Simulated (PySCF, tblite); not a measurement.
# C5H8: protonation, NMR shifts, part 3 of 3

tblite 0.8.0 and PySCF 2.14.0. Atoms count from 0.

### Step 20. Single point (C₅H₉+, CC=[C+]CC): wB97X-D3(BJ)/def2-TZVP

Geometry: PBE0-D3(BJ)/def2-SVP.

The job: settings as JSON, then the geometry in Å.

```
{"job": {"kind": "sp", "xc": "wB97X", "basis": "def2-TZVP", "d3": "d3bj", "grid": 2}, "charge": 1, "multiplicity": 1}
C      2.605900     0.100644     0.563054
C      1.456681     0.036851    -0.398370
C      0.229585    -0.308211    -0.284817
C     -1.112505    -0.685342    -0.122475
C     -2.207924     0.374973    -0.133649
H      2.307608    -0.206400     1.571723
H      2.989913     1.130977     0.585003
H      3.408751    -0.555286     0.195648
H     -0.951419    -1.094540     0.922637
H     -1.339270    -1.606971    -0.692282
H     -1.944745     1.236428     0.493846
H     -2.380669     0.721434    -1.161836
H     -3.141230    -0.065589     0.239765
H      1.633865     0.332932    -1.457372
```

The log of the run:

```text
coarse grid: 11016 points
cycle   1  E = -195.7407148171  dE =  9.344e-01  |g| = 3.706e-01  |ddm| = 2.580e+00
cycle   2  E = -195.7671996500  dE = -2.648e-02  |g| = 2.920e-01  |ddm| = 7.105e-01
cycle   3  E = -195.7868441414  dE = -1.964e-02  |g| = 6.516e-02  |ddm| = 2.789e-01
cycle   4  E = -195.7878779044  dE = -1.034e-03  |g| = 2.583e-02  |ddm| = 1.141e-01
cycle   5  E = -195.7880559940  dE = -1.781e-04  |g| = 3.631e-03  |ddm| = 3.618e-02
cycle   6  E = -195.7880671596  dE = -1.117e-05  |g| = 1.930e-03  |ddm| = 1.135e-02
cycle   7  E = -195.7880693956  dE = -2.236e-06  |g| = 7.218e-04  |ddm| = 3.574e-03
final grid: 104392 points
cycle   8  E = -195.7718085282  dE = -4.113e-05  |g| = 2.306e-03  |ddm| = 5.936e-02
cycle   9  E = -195.7718095971  dE = -1.069e-06  |g| = 1.245e-03  |ddm| = 4.431e-03
cycle  10  E = -195.7718099463  dE = -3.492e-07  |g| = 2.588e-04  |ddm| = 1.002e-03
cycle  11  E = -195.7718099781  dE = -3.182e-08  |g| = 8.823e-05  |ddm| = 4.504e-04
cycle  12  E = -195.7718099827  dE = -4.580e-09  |g| = 4.516e-05  |ddm| = 1.463e-04
converged SCF energy = -195.7718099827
```

Wall time 11 s (1 thread of Arm Neoverse V1, shared host); peak memory 0.72 GiB.

### Step 21. Single point (C5H9+, CC=[C+]CC): wB97X-D3(BJ)/def2-TZVP in water

Geometry: PBE0-D3(BJ)/def2-SVP.

Settings changed since step 20:

```diff
@@ -1,2 +1,2 @@
-{"job": {"kind": "sp", "xc": "wB97X", "basis": "def2-TZVP", "d3": "d3bj", "grid": 2}, "charge": 1, "multiplicity": 1}
+{"job": {"kind": "sp", "xc": "wB97X", "basis": "def2-TZVP", "d3": "d3bj", "grid": 2, "solvent": "water"}, "charge": 1, "multiplicity": 1}
 C      2.605900     0.100644     0.563054
```

The log of the run:

```text
final grid: 104392 points
cycle   1  E = -195.8625137383  dE = -1.043e-03  |g| = 1.578e-02  |ddm| = 2.582e-01
cycle   2  E = -195.8625998917  dE = -8.615e-05  |g| = 1.033e-02  |ddm| = 7.642e-02
cycle   3  E = -195.8626279264  dE = -2.803e-05  |g| = 3.335e-03  |ddm| = 1.416e-02
cycle   4  E = -195.8626326540  dE = -4.728e-06  |g| = 1.106e-03  |ddm| = 1.293e-02
cycle   5  E = -195.8626331360  dE = -4.820e-07  |g| = 1.929e-04  |ddm| = 3.009e-03
cycle   6  E = -195.8626331722  dE = -3.620e-08  |g| = 8.784e-05  |ddm| = 6.520e-04
cycle   7  E = -195.8626331824  dE = -1.026e-08  |g| = 4.511e-05  |ddm| = 2.985e-04
cycle   8  E = -195.8626331867  dE = -4.278e-09  |g| = 2.038e-05  |ddm| = 1.482e-04
converged SCF energy = -195.8626331867
```

Run time: 12 s. Hardware: 1 thread of Arm Neoverse V1, shared host; peak memory 0.81 GiB.

### Step 22. Single point (C5H9+, CC=[C+]CC): wB97X-D3(BJ)/def2-TZVP in 1,4-dioxane

Geometry: PBE0-D3(BJ)/def2-SVP.

Settings changed since step 21:

```diff
@@ -1,2 +1,2 @@
-{"job": {"kind": "sp", "xc": "wB97X", "basis": "def2-TZVP", "d3": "d3bj", "grid": 2, "solvent": "water"}, "charge": 1, "multiplicity": 1}
+{"job": {"kind": "sp", "xc": "wB97X", "basis": "def2-TZVP", "d3": "d3bj", "grid": 2, "solvent": "1,4-dioxane"}, "charge": 1, "multiplicity": 1}
 C      2.605900     0.100644     0.563054
```

The log of the run:

```text
final grid: 104392 points
cycle   1  E = -195.8215998553  dE = -2.238e-04  |g| = 7.440e-03  |ddm| = 1.327e-01
cycle   2  E = -195.8216134742  dE = -1.362e-05  |g| = 5.364e-03  |ddm| = 3.106e-02
cycle   3  E = -195.8216205655  dE = -7.091e-06  |g| = 1.326e-03  |ddm| = 5.964e-03
cycle   4  E = -195.8216211682  dE = -6.027e-07  |g| = 4.917e-04  |ddm| = 3.873e-03
cycle   5  E = -195.8216212614  dE = -9.325e-08  |g| = 8.497e-05  |ddm| = 1.308e-03
cycle   6  E = -195.8216212684  dE = -7.013e-09  |g| = 3.920e-05  |ddm| = 2.737e-04
converged SCF energy = -195.8216212684
```

Wall time 10 s (1 thread of Arm Neoverse V1, shared host); peak memory 0.82 GiB.

### Step 23. Protonation: wB97X-D3(BJ)/def2-TZVP

This step combines the energies above: geometries from PBE0-D3(BJ)/def2-SVP, zero-point and thermal terms from PBE0-D3(BJ)/def2-SVP.

The job: settings as JSON, then the geometry in Å.

```
{"job": {"kind": "pa", "geom": {"xc": "PBE0", "basis": "def2-SVP", "d3": "d3bj", "grid": 1}, "hess": 1, "level": {"xc": "wB97X", "basis": "def2-TZVP", "d3": "d3bj", "solvents": ["water", "1,4-dioxane"]}}, "charge": 0, "multiplicity": 1}
C      2.707312     0.411260     0.373165
C      1.336973    -0.013530     0.132498
C      0.196815    -0.373337    -0.070240
C     -1.185671    -0.780306    -0.301750
C     -2.208195     0.276919     0.110887
H      2.773939     1.060994     1.260106
H      3.108359     0.975017    -0.483932
H      3.369071    -0.452707     0.543056
H     -1.379150    -1.719721     0.244811
H     -1.313720    -1.026557    -1.370172
H     -2.120398     0.512330     1.181775
H     -2.056121     1.210752    -0.450192
H     -3.232515    -0.076393    -0.080754
```

Output (the driver's rows laid out field by field):

```text
protonation site by site, wB97X-D3(BJ)/def2-TZVP // PBE0-D3(BJ)/def2-SVP

row 1
  formula                 C5H9
  charge                  1
  multiplicity            1
  smiles                  C[C+]=CCC
  kept                    yes
  pieces                  1
  point_group             C1
  atom                    2
  element                 C
  electronic              804.52
  enthalpy                787.46
  free_energy             756.19
  solution                water 984.84, 1,4-dioxane 883.13
  share_gas               0.1782
  share_solution          water 0.422, 1,4-dioxane 0.2958

row 2
  formula                 C5H9
  charge                  1
  multiplicity            1
  smiles                  CC=[C+]CC
  kept                    yes
  pieces                  1
  point_group             C1
  atom                    1
  element                 C
  electronic              807.81
  enthalpy                790.97
  free_energy             759.98
  solution                water 985.62, 1,4-dioxane 885.28
  share_gas               0.8218
  share_solution          water 0.578, 1,4-dioxane 0.7042
```

Wall time 15 min (1 thread of Arm Neoverse V1, shared host); peak memory 0.82 GiB.

Energy given off on adding a proton (kJ/mol, gas phase, 298 K for the thermal columns):

```csv
site,product,electronic,enthalpy,free energy
C2,C[C+]=CCC,804.5,787.5,756.2
C1,CC=[C+]CC,807.8,791.0,760.0
```

Free energies in a continuum (kJ/mol, same sign; the bare proton is left unsolvated, so these are no solution acidities or basicities): 1,4-dioxane: C2 883.1, C1 885.3; water: C2 984.8, C1 985.6.

### Step 24. NMR shifts: GIAO PBE0/pcSseg-1

Settings changed since step 23:

```diff
@@ -1,2 +1,2 @@
-{"job": {"kind": "pa", "geom": {"xc": "PBE0", "basis": "def2-SVP", "d3": "d3bj", "grid": 1}, "hess": 1, "level": {"xc": "wB97X", "basis": "def2-TZVP", "d3": "d3bj", "solvents": ["water", "1,4-dioxane"]}}, "charge": 0, "multiplicity": 1}
+{"job": {"kind": "nmr", "xc": "PBE0", "basis": "pcSseg-1", "pop": false}, "charge": 0, "multiplicity": 1}
 C      2.707312     0.411260     0.373165
```

With the program's defaults for keys left out, this is: GIAO PBE0/pcSseg-1 NMR shielding, non-relativistic, gas phase.

The log of the run:

```text
coarse grid: 10392 points
cycle   1  E = -194.9501383318  dE =  3.876e-01  |g| = 3.639e-01  |ddm| = 3.536e+00
cycle   2  E = -194.9566038997  dE = -6.466e-03  |g| = 3.347e-01  |ddm| = 9.352e-01
cycle   3  E = -194.9870787859  dE = -3.047e-02  |g| = 3.964e-02  |ddm| = 4.248e-01
cycle   4  E = -194.9871083027  dE = -2.952e-05  |g| = 3.766e-02  |ddm| = 5.355e-02
cycle   5  E = -194.9874488297  dE = -3.405e-04  |g| = 7.076e-03  |ddm| = 2.966e-02
cycle   6  E = -194.9874598377  dE = -1.101e-05  |g| = 1.962e-03  |ddm| = 6.332e-03
cycle   7  E = -194.9874608025  dE = -9.648e-07  |g| = 1.760e-04  |ddm| = 2.045e-03
final grid: 99016 points
cycle   8  E = -195.0187994432  dE = -2.165e-05  |g| = 6.527e-03  |ddm| = 3.937e-02
cycle   9  E = -195.0187980967  dE =  1.346e-06  |g| = 7.012e-03  |ddm| = 1.281e-02
cycle  10  E = -195.0188105657  dE = -1.247e-05  |g| = 5.441e-04  |ddm| = 6.061e-03
cycle  11  E = -195.0188106255  dE = -5.981e-08  |g| = 2.665e-04  |ddm| = 6.440e-04
cycle  12  E = -195.0188106409  dE = -1.540e-08  |g| = 9.373e-05  |ddm| = 2.373e-04
cycle  13  E = -195.0188106431  dE = -2.181e-09  |g| = 9.041e-06  |ddm| = 9.026e-05
cycle  14  E = -195.0188106431  dE = -1.904e-11  |g| = 1.221e-06  |ddm| = 1.304e-05
converged SCF energy = -195.0188106431

GIAO shielding tensors (ppm)
atom      isotropic    diamagn.    paramagn.     s11        s22        s33       span
  0 C      179.722     252.475     -72.753    171.963    172.055    195.147     23.184
  1 C      104.058     265.247    -161.190     22.267     22.378    267.528    245.261
  2 C       98.422     263.601    -165.179      5.752     13.700    275.813    270.062
  3 C      169.257     250.031     -80.774    158.774    168.733    180.264     21.490
  4 C      168.090     247.089     -78.999    156.060    163.423    184.788     28.728
  5 H       29.445      29.179       0.266     24.412     27.807     36.117     11.705
  6 H       29.456      28.712       0.743     24.439     27.666     36.263     11.824
  7 H       29.467      27.638       1.829     24.446     27.580     36.376     11.931
  8 H       29.157      29.633      -0.477     23.797     28.432     35.241     11.445
  9 H       29.165      29.854      -0.689     23.810     28.428     35.257     11.446
 10 H       30.143      29.864       0.279     26.421     28.516     35.493      9.071
 11 H       30.142      29.977       0.165     26.424     28.503     35.499      9.075
 12 H       30.345      27.944       2.401     26.050     27.494     37.491     11.441
```

Wall time 8.8 s (1 thread of Arm Neoverse V1, shared host); peak memory 0.66 GiB.

Shifts follow as δ = σ(reference) − σ, with reference shieldings (ppm) from runs at the same level and on the same kind of geometry: ¹H TMS 31.27, ¹³C TMS 184.4. The references are single molecules in the gas phase. Atoms listed in one row are averaged.

```csv
atoms,environment,σ (ppm),δ (ppm),δ scaled to CDCl3
C2,alkyne carbon,98.4,86.0,83.0
C1,alkyne carbon,104.1,80.4,77.5
C4,methyl carbon,168.1,16.3,15.3
C3,propargylic sp3 CH2,169.3,15.2,14.2
C0,propargylic methyl carbon,179.7,4.7,4.0
"H8, H9",hydrogen on a propargylic sp3 CH2,29.16,2.11,2.21
"H5, H6, H7",hydrogen on a propargylic methyl carbon,29.46,1.81,1.93
"H10, H11, H12",hydrogen on a methyl carbon,30.21,1.06,1.22
```

The scaled column applies a straight-line fit of computed shieldings to shifts measured in CDCl3 (root-mean-square error 0.21 ppm for H, 2.0 ppm for C).

### Step 25. NMR shifts (C₅H₉+, CC=[C+]CC): GIAO PBE0/pcSseg-1

The job: settings as JSON, then the geometry in Å.

```
{"job": {"kind": "nmr", "xc": "PBE0", "basis": "pcSseg-1", "pop": false}, "charge": 1, "multiplicity": 1}
C      2.605900     0.100644     0.563054
C      1.456681     0.036851    -0.398370
C      0.229585    -0.308211    -0.284817
C     -1.112505    -0.685342    -0.122475
C     -2.207924     0.374973    -0.133649
H      2.307608    -0.206400     1.571723
H      2.989913     1.130977     0.585003
H      3.408751    -0.555286     0.195648
H     -0.951419    -1.094540     0.922637
H     -1.339270    -1.606971    -0.692282
H     -1.944745     1.236428     0.493846
H     -2.380669     0.721434    -1.161836
H     -3.141230    -0.065589     0.239765
H      1.633865     0.332932    -1.457372
```

Level: GIAO PBE0/pcSseg-1 NMR shielding, non-relativistic, gas phase.

The log of the run:

```text
coarse grid: 11016 points
cycle   1  E = -195.2552143406  dE =  6.812e-01  |g| = 3.595e-01  |ddm| = 3.257e+00
cycle   2  E = -195.2130405842  dE =  4.217e-02  |g| = 5.577e-01  |ddm| = 9.554e-01
cycle   3  E = -195.2897401444  dE = -7.670e-02  |g| = 8.329e-02  |ddm| = 4.501e-01
cycle   4  E = -195.2912043846  dE = -1.464e-03  |g| = 3.871e-02  |ddm| = 9.286e-02
cycle   5  E = -195.2915777916  dE = -3.734e-04  |g| = 5.579e-03  |ddm| = 2.991e-02
cycle   6  E = -195.2915849581  dE = -7.167e-06  |g| = 2.461e-03  |ddm| = 7.578e-03
final grid: 104392 points
cycle   7  E = -195.3221523403  dE = -2.090e-05  |g| = 6.799e-03  |ddm| = 2.819e-02
cycle   8  E = -195.3221488775  dE =  3.463e-06  |g| = 7.823e-03  |ddm| = 1.034e-02
cycle   9  E = -195.3221640676  dE = -1.519e-05  |g| = 8.001e-04  |ddm| = 5.786e-03
cycle  10  E = -195.3221642272  dE = -1.595e-07  |g| = 2.246e-04  |ddm| = 7.511e-04
cycle  11  E = -195.3221642377  dE = -1.056e-08  |g| = 9.623e-05  |ddm| = 2.101e-04
cycle  12  E = -195.3221642402  dE = -2.463e-09  |g| = 1.492e-05  |ddm| = 9.627e-05
cycle  13  E = -195.3221642402  dE = -5.844e-11  |g| = 2.148e-06  |ddm| = 1.681e-05
converged SCF energy = -195.3221642402

GIAO shielding tensors (ppm)
atom      isotropic    diamagn.    paramagn.     s11        s22        s33       span
  0 C      175.165     247.715     -72.550    159.006    176.860    189.629     30.623
  1 C      100.585     265.286    -164.701    -24.972    132.750    193.976    218.947
  2 C     -142.365     273.850    -416.215   -252.666   -140.551    -33.878    218.788
  3 C      139.633     253.145    -113.512    115.837    147.001    156.061     40.224
  4 C      170.885     246.782     -75.897    156.390    170.384    185.880     29.490
  5 H       28.498      29.283      -0.786     24.413     27.205     33.875      9.461
  6 H       28.690      26.601       2.089     23.728     25.969     36.374     12.646
  7 H       28.688      25.501       3.187     23.703     25.858     36.503     12.800
  8 H       26.914      28.487      -1.573     23.075     25.412     32.254      9.179
  9 H       26.146      27.596      -1.450     21.894     24.947     31.597      9.703
 10 H       29.282      29.024       0.258     25.215     27.510     35.119      9.903
 11 H       29.065      27.956       1.109     24.999     26.926     35.270     10.270
 12 H       29.116      26.283       2.834     24.757     26.472     36.120     11.363
 13 H       23.652      29.062      -5.411     22.122     22.711     26.122      4.000
```

Run time: 10 s. Hardware: 1 thread of Arm Neoverse V1, shared host; peak memory 0.66 GiB.

The references, computed at this level on geometries of the same kind, shield at (ppm): ¹H TMS 31.27, ¹³C TMS 184.4. Their shielding less the atom's gives the shift. The references are single molecules in the gas phase. Atoms listed in one row are averaged.

```csv
atoms,environment,σ (ppm),δ (ppm)
C2,carbon bonded to 2 C,-142.4,326.8
C1,"carbon bonded to 2 C, H",100.6,83.8
C3,"carbon bonded to 2 C, 2 H",139.6,44.8
C4,"carbon bonded to C, 3 H",170.9,13.5
C0,"carbon bonded to C, 3 H",175.2,9.2
H13,hydrogen on a carbon bonded to 2 C,23.65,7.62
"H8, H9",hydrogen on a carbon bonded to 2 C,26.53,4.74
"H5, H6, H7",hydrogen on a carbon bonded to C,28.63,2.64
"H10, H11, H12",hydrogen on a carbon bonded to C,29.15,2.11
```

### Step 26. NMR shifts (C5H9+, C[C+]=CCC): GIAO PBE0/pcSseg-1

The job: settings as JSON, then the geometry in Å.

```
{"job": {"kind": "nmr", "xc": "PBE0", "basis": "pcSseg-1", "pop": false}, "charge": 1, "multiplicity": 1}
C      2.656540     0.278555     0.173484
C      1.337664    -0.136095     0.434767
C      0.136477    -0.510890     0.639558
C     -1.046462    -0.603795    -0.315023
C     -2.204493     0.264347     0.148900
H      2.935583     1.215837     0.682535
H      2.602959     0.520488    -0.918642
H      3.404071    -0.525055     0.275798
H     -1.323935    -1.670771    -0.327193
H     -0.713791    -0.336854    -1.327475
H     -2.556466    -0.021918     1.150726
H     -1.936758     1.330330     0.162164
H     -3.042402     0.137476    -0.552173
H     -0.033295    -0.793208     1.700467
```

Level: GIAO PBE0/pcSseg-1 NMR shielding, non-relativistic, gas phase.

The log of the run:

```text
coarse grid: 11016 points
cycle   1  E = -195.2489859972  dE =  6.727e-01  |g| = 3.724e-01  |ddm| = 3.266e+00
cycle   2  E = -195.1820260087  dE =  6.696e-02  |g| = 6.441e-01  |ddm| = 9.259e-01
cycle   3  E = -195.2874489944  dE = -1.054e-01  |g| = 8.914e-02  |ddm| = 5.046e-01
cycle   4  E = -195.2890957320  dE = -1.647e-03  |g| = 4.158e-02  |ddm| = 9.792e-02
cycle   5  E = -195.2895223994  dE = -4.267e-04  |g| = 5.916e-03  |ddm| = 3.338e-02
cycle   6  E = -195.2895312654  dE = -8.866e-06  |g| = 2.039e-03  |ddm| = 6.535e-03
final grid: 104392 points
cycle   7  E = -195.3202984135  dE = -2.160e-05  |g| = 6.702e-03  |ddm| = 2.755e-02
cycle   8  E = -195.3202957803  dE =  2.633e-06  |g| = 7.557e-03  |ddm| = 1.015e-02
cycle   9  E = -195.3203099318  dE = -1.415e-05  |g| = 5.555e-04  |ddm| = 5.555e-03
cycle  10  E = -195.3203100078  dE = -7.607e-08  |g| = 2.044e-04  |ddm| = 6.252e-04
cycle  11  E = -195.3203100166  dE = -8.776e-09  |g| = 1.016e-04  |ddm| = 2.064e-04
cycle  12  E = -195.3203100192  dE = -2.570e-09  |g| = 1.198e-05  |ddm| = 8.311e-05
cycle  13  E = -195.3203100192  dE = -4.428e-11  |g| = 3.876e-06  |ddm| = 1.689e-05
converged SCF energy = -195.3203100192

GIAO shielding tensors (ppm)
atom      isotropic    diamagn.    paramagn.     s11        s22        s33       span
  0 C      155.038     252.991     -97.953    130.526    166.804    167.786     37.260
  1 C     -152.776     272.814    -425.590   -257.519   -180.328    -20.481    237.039
  2 C       97.639     265.191    -167.552    -32.998    121.433    204.481    237.479
  3 C      156.576     249.475     -92.899    129.385    160.453    179.891     50.506
  4 C      166.557     247.443     -80.886    156.297    157.679    185.696     29.399
  5 H       26.461      25.868       0.593     22.792     24.703     31.889      9.097
  6 H       26.872      27.339      -0.467     23.968     24.462     32.185      8.217
  7 H       26.479      24.438       2.041     22.816     24.514     32.107      9.291
  8 H       28.129      29.301      -1.171     22.853     26.764     34.772     11.919
  9 H       28.078      32.021      -3.943     23.894     26.932     33.409      9.515
 10 H       29.755      28.225       1.531     25.616     27.680     35.970     10.353
 11 H       29.585      29.616      -0.031     25.554     27.765     35.436      9.882
 12 H       29.059      26.839       2.221     24.675     26.126     36.377     11.702
 13 H       23.477      28.972      -5.495     21.800     22.893     25.738      3.937
```

It took 10 s on 1 thread of Arm Neoverse V1, shared host; peak memory 0.78 GiB.

Shifts follow as δ = σ(reference) − σ, with reference shieldings (ppm) from runs at the same level and on the same kind of geometry: ¹H TMS 31.27, ¹³C TMS 184.4. The references are single molecules in the gas phase. Atoms listed in one row are averaged.

```csv
atoms,environment,σ (ppm),δ (ppm)
C1,carbon bonded to 2 C,-152.8,337.2
C2,"carbon bonded to 2 C, H",97.6,86.8
C0,"carbon bonded to C, 3 H",155.0,29.4
C3,"carbon bonded to 2 C, 2 H",156.6,27.8
C4,"carbon bonded to C, 3 H",166.6,17.9
H13,hydrogen on a carbon bonded to 2 C,23.48,7.79
"H5, H6, H7",hydrogen on a carbon bonded to C,26.60,4.66
"H8, H9",hydrogen on a carbon bonded to 2 C,28.10,3.16
"H10, H11, H12",hydrogen on a carbon bonded to C,29.47,1.80
```

### Step 27. Spectra of the species

The job: settings as JSON, then the geometry in Å.

```
{"job": {"kind": "pa", "geom": {"xc": "PBE0", "basis": "def2-SVP", "d3": "d3bj", "grid": 1}, "hess": 1, "level": {"xc": "wB97X", "basis": "def2-TZVP", "d3": "d3bj", "solvents": ["water", "1,4-dioxane"]}, "spectra": true}, "charge": 0, "multiplicity": 1}
C      2.707312     0.411260     0.373165
C      1.336973    -0.013530     0.132498
C      0.196815    -0.373337    -0.070240
C     -1.185671    -0.780306    -0.301750
C     -2.208195     0.276919     0.110887
H      2.773939     1.060994     1.260106
H      3.108359     0.975017    -0.483932
H      3.369071    -0.452707     0.543056
H     -1.379150    -1.719721     0.244811
H     -1.313720    -1.026557    -1.370172
H     -2.120398     0.512330     1.181775
H     -2.056121     1.210752    -0.450192
H     -3.232515    -0.076393    -0.080754
```

The log of the run:

```text
nmr CC#CCC +0: GIAO PBE0/pcSseg-1 NMR shielding, non-relativistic, gas phase
nmr CC=[C+]CC +1: GIAO PBE0/pcSseg-1 NMR shielding, non-relativistic, gas phase
nmr C[C+]=CCC +1: GIAO PBE0/pcSseg-1 NMR shielding, non-relativistic, gas phase
```

Run time: 29 s. Hardware: 1 thread of Arm Neoverse V1, shared host; peak memory 0.78 GiB.

This step only lists the spectra that were run on the species above.

### Step 28. Summary of results

The summary covers parts 1 to 3.

| quantity | value |
| --- | --- |
| strongest single infrared mode (GFN2-xTB) | 3030 cm⁻¹, 54 km/mol |
| zero-point energy (GFN2-xTB) | 69.7 kcal/mol |
| point group | C1 |
| rotational constants (main isotopes) | 20.63, 2.07, 1.95 GHz |
| proton affinity (−ΔH), C2 (wB97X-D3(BJ)/def2-TZVP) | 787.5 kJ/mol |
| proton affinity (−ΔH), C1 (wB97X-D3(BJ)/def2-TZVP) | 791.0 kJ/mol |
| ¹³C shifts against TMS (PBE0/pcSseg-1) | 86.0, 80.4, 16.3, 15.2, 4.7 ppm |
| ¹H shifts against TMS (PBE0/pcSseg-1, means over atoms taken as alike) | 2.11, 1.81, 1.06 ppm |

In words: The lowest mode is slightly imaginary (11i cm⁻¹), a soft motion within the noise of the Hessian, so the minimum is not strictly shown. The strongest single mode, at 3030 cm⁻¹, moves mainly H12. Unscaled tight-binding wavenumbers are off by several per cent, some by more. Its intensities can rank the bands wrongly. The optimisation took 3 steps and gained 0.044 eV; among the close pairs (by a distance rule), C1–C2 changed most, from 1.198 to 1.213 Å (PBE0/def2-SVP). At wB97X-D3(BJ)/def2-TZVP the proton affinity (−ΔH) runs from 787.5 kJ/mol (C2) to 791.0 kJ/mol (C1). At PBE0/pcSseg-1: The largest span, 270 ppm, is at C2, where the paramagnetic term is -165 ppm.
